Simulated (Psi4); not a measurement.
**Si2H4 (SMILES [SiH][SiH3]) at UHF/cc-pVDZ (density fitting with def2-universal-jkfit, sweep point 3)**

Aim: the vertical ionisation energy of Si2H4 at UHF/cc-pVDZ (density fitting with def2-universal-jkfit, sweep point 3), from 2 runs. 

The results are computed with Psi4 1.11.

2 further runs of the same task are left out: 2 set aside as unsound or not needed.

## Step 1: The molecule

The species is Si2H4 (6 atoms), meant as a triplet with charge 0. As SMILES, `[SiH][SiH3]`. The shape is that of a GFN2-xTB optimisation.

Bond lengths: Si1–Si2 2.254 Å, Si1–H3 1.473 Å, Si2–H4 1.467 Å, Si2–H5 1.474 Å, Si2–H6 1.474 Å. Angles: Si1–Si2–H4 105.5°, Si1–Si2–H5 115.5°, Si1–Si2–H6 115.4°, Si2–Si1–H3 128.8°, H4–Si2–H5 107.9°, H4–Si2–H6 107.9°, H5–Si2–H6 104.3°.

## Step 2: A single-point energy at UHF/cc-pVDZ (density fitting with def2-universal-jkfit, sweep point 3)

Contents of input.in:

```
memory 1.6 GB

molecule molecule1 {
  0 3
  Si     0.322720    -1.575880     0.287350
  Si    -0.300130     0.523270    -0.245660
  H      1.427930    -2.017820     1.155760
  H     -1.456530     0.376070    -1.136010
  H      0.714920     1.325330    -0.951090
  H     -0.708920     1.369020     0.889660
  symmetry c1
}

set reference uhf
set puream true
set scf_type df
set df_basis_scf def2-universal-jkfit
set maxiter 150

energy('scf/cc-pVDZ')
```

Command:

```console
$ psi4 input.in input.out -n 1
```

input.out:

```text
[...]
  Running in c1 symmetry.
[...]
  Nuclear repulsion =   76.540044270488778
[...]
  Multiplicity = 3
[...]
  Nalpha       = 17
  Nbeta        = 15
[...]
    Number of basis functions: 56
[...]
   @DF-UHF iter   1:  -580.07050416355514   -5.92072e-01   2.73442e-03 DIIS/ADIIS
[...]
   @DF-UHF iter   9:  -580.11501671935957   -2.64363e-08   4.99904e-07 DIIS
[...]
   @S^2 Observed:                2.012888243E+00
[...]
    Orbital Energies [Eh]
    ---------------------
    Alpha Occupied:
       1A    -68.788866     2A    -68.784306     3A     -6.143427
       4A     -6.136224     5A     -4.253844     6A     -4.251720
       7A     -4.243340     8A     -4.242345     9A     -4.241756
      10A     -4.241437    11A     -0.774587    12A     -0.671664
      13A     -0.501567    14A     -0.492389    15A     -0.459672
      16A     -0.356385    17A     -0.308334
    Alpha Virtual:
      18A      0.127658    19A      0.145262    20A      0.168356
      21A      0.192646    22A      0.215726    23A      0.343600
      24A      0.364462    25A      0.401065    26A      0.402053
[...]
  @DF-UHF Final Energy:  -580.11501671935957
   => Energetics <=
    Nuclear Repulsion Energy =             76.5400442704887780
    One-Electron Energy =                -956.4342653149499256
    Two-Electron Energy =                 299.7792043251014320
    Total Energy =                       -580.1150167193596872
  UHF NO Occupations:
  HONO-2 :   15  A 1.9943315
  HONO-1 :   16  A 1.0000000
[...]
 Multipole Moments:
 ------------------------------------------------------------------------------------
     Multipole            Electronic (a.u.)      Nuclear  (a.u.)        Total (a.u.)
 ------------------------------------------------------------------------------------
 L = 1.  Multiply by 2.5417464519 to convert [e a0] to [Debye]
 Dipole X            :          0.0833965           -0.0592217            0.0241748
 Dipole Y            :         -2.8131990            2.7590956           -0.0541034
 Dipole Z            :          0.1286770           -0.1092692            0.0194078
 Magnitude           :                                                    0.0623559
[...]
```

Run time: 1.3 s. Hardware: 1 thread of AMD EPYC 9R45 (Zen 5), shared host; peak memory 0.25 GiB.

## Step 3: The doublet cation

Contents of job.inp:

```
memory 1600 MB

molecule molecule1 {
  1 2
  Si     0.322720    -1.575880     0.287350
  Si    -0.300130     0.523270    -0.245660
  H      1.427930    -2.017820     1.155760
  H     -1.456530     0.376070    -1.136010
  H      0.714920     1.325330    -0.951090
  H     -0.708920     1.369020     0.889660
  units angstrom
  symmetry c1
}

set {
  basis        cc-pVDZ
  reference    uhf
  puream       true
  scf_type     df
  df_basis_scf def2-universal-jkfit
  maxiter      150
}

energy('hf')
```

Command:

```console
$ psi4 -i job.inp -o job.out -n 1
```

job.out:

```text
[...]
  Running in c1 symmetry.
[...]
  Nuclear repulsion =   76.540044270488778
[...]
  Multiplicity = 2
[...]
  Nalpha       = 16
  Nbeta        = 15
[...]
    Number of basis functions: 56
[...]
   @DF-UHF iter   1:  -579.77518108645586   -2.96749e-01   3.59366e-03 DIIS/ADIIS
[...]
   @DF-UHF iter   9:  -579.83650012357430   -1.39751e-08   4.06526e-07 DIIS
[...]
   @S^2 Observed:                7.575656544E-01
[...]
    Orbital Energies [Eh]
    ---------------------
    Alpha Occupied:
       1A    -69.100265     2A    -68.982005     3A     -6.448526
       4A     -6.337050     5A     -4.557929     6A     -4.549910
       7A     -4.547011     8A     -4.444318     9A     -4.441719
      10A     -4.441664    11A     -0.994514    12A     -0.886202
      13A     -0.713408    14A     -0.675066    15A     -0.672221
      16A     -0.600372
    Alpha Virtual:
      17A     -0.249786    18A     -0.081193    19A     -0.053715
      20A     -0.014495    21A      0.006982    22A      0.032947
      23A      0.144217    24A      0.152387    25A      0.194060
[...]
  @DF-UHF Final Energy:  -579.83650012357430
   => Energetics <=
    Nuclear Repulsion Energy =             76.5400442704887780
    One-Electron Energy =                -948.7209252409844567
    Two-Electron Energy =                 292.3443808469213536
    Total Energy =                       -579.8365001235742966
  UHF NO Occupations:
  HONO-2 :   14  A 1.9997849
  HONO-1 :   15  A 1.9966627
[...]
 Multipole Moments:
 ------------------------------------------------------------------------------------
     Multipole            Electronic (a.u.)      Nuclear  (a.u.)        Total (a.u.)
 ------------------------------------------------------------------------------------
 L = 1.  Multiply by 2.5417464519 to convert [e a0] to [Debye]
 Dipole X            :          0.5052514           -0.0592217            0.4460297
 Dipole Y            :         -3.8692980            2.7590956           -1.1102023
 Dipole Z            :          0.4808356           -0.1092692            0.3715664
 Magnitude           :                                                    1.2528181
[...]
```

Run time: 1.2 s. Hardware: 1 thread of AMD EPYC 9R45 (Zen 5), shared host; peak memory 0.25 GiB.

## Step 4: What came out

At UHF/cc-pVDZ (density fitting with def2-universal-jkfit, sweep point 3):

| quantity | value |
| --- | --- |
| triplet Si2H4: total energy | -580.11502 Eh |
| triplet Si2H4: dipole moment | 0.16 D |
| triplet Si2H4: HOMO energy (highest over α and β) | -8.39 eV |
| triplet Si2H4: LUMO energy (lowest over α and β) | 0.86 eV |
| triplet Si2H4: ⟨S²⟩ | 2.013 |
| doublet cation: total energy | -579.83650 Eh |
| doublet cation: HOMO energy (highest over α and β) | -16.34 eV |
| doublet cation: LUMO energy (lowest over α and β) | -6.80 eV |
| doublet cation: ⟨S²⟩ | 0.758 |
| vertical ionisation energy (to the doublet cation) | 7.579 eV |

What this shows: Removing an electron at fixed nuclei costs 7.58 eV (175 kcal/mol).
